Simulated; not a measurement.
Spin states of methylamine, started from a rough parent molecule geometry. Each multiplicity (1, 3) was relaxed separately, from its own r2SCANh/def2-TZVP geometry; that of the singlet:

```xyz
7

C     -0.5614     0.0957    -0.0210
N      0.8581    -0.0907    -0.2936
H     -1.1378    -0.6086    -0.6213
H     -0.8578     1.0982    -0.3303
H     -0.8583    -0.0345     1.0283
H      1.1493    -1.0183    -0.0152
H      1.4079     0.5584     0.2532
```

Charge 0. Energies are electronic, without zero-point terms. Runs at multiplicity 5 are not shown (unconverged, doubtful or too high), so this orders the listed states alone. The multiplicity alone is fixed; the spatial state is the one that the search reached.

Results with frozen-core CCSD(T)/def2-TZVP (restricted for the singlet, unrestricted otherwise):

```
state    ΔE (kcal/mol)  <S²> of the reference  point group                                           bonding                                                                Hessian
-------  -------------  ---------------------  -----------  ------------------------------------------------  ---------------------------------------------------------------------
singlet            0.0                   0.00           Cs                                        same bonds                                                                minimum
triplet          103.2                   2.01           Cs  separated CH4N + H (closest contact N···H 3.5 Å)  very flat minimum (lowest mode 16 cm⁻¹; its symmetry is not resolved)
```

- singlet: Distances (Å): C1–N2 1.468, C1–H3 1.093, C1–H4 1.093, C1–H5 1.100, N2–H6 1.016, N2–H7 1.016; angles (°): N2–C1–H3 109.1, N2–C1–H4 109.1, N2–C1–H5 115.0, H3–C1–H4 107.4, H3–C1–H5 108.0, H4–C1–H5 108.0, C1–N2–H6 109.5, C1–N2–H7 109.5 (the first ones only).
- triplet: Bonds (Å): C1–N2 1.448, C1–H3 1.092, C1–H4 1.101, C1–H5 1.101, N2–H7 1.029; angles (°): N2–C1–H3 110.4, N2–C1–H4 111.1, N2–C1–H5 111.1, H3–C1–H4 108.8, H3–C1–H5 108.8, H4–C1–H5 106.4, C1–N2–H7 106.1; closest contact between the pieces: N2···H6 3.51.

triplet: Which piece holds the spin is not read from the run.
triplet: Distances between the pieces and their soft modes are only loosely converged.
